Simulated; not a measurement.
C2H2O, SMILES `[CH]C=O` (charge 0, multiplicity 3).

Cartesian coordinates (Å):
```xyz
5

C      0.8891    -0.3392    -0.0461
C     -0.4949    -0.0914     0.0940
O     -0.9440     1.0321    -0.1148
H      1.6996     0.3241    -0.3253
H     -1.1498    -0.9256     0.3922
```
Charge 0, spin multiplicity 3.

Task: Give the CASSCF energy, the corrected energy and the weight of the reference for the program with frozen-core fic-MRCISD+Q@CASSCF(2e,2o)/cc-pVTZ // PBE0-D3(BJ)/def2-TZVP.

Result: 
```json
{
  "CASSCF energy": "-151.6995 Ha",
  "corrected_energy": "-152.2227 Ha",
  "weight_of_the_reference": "0.887"
}
```
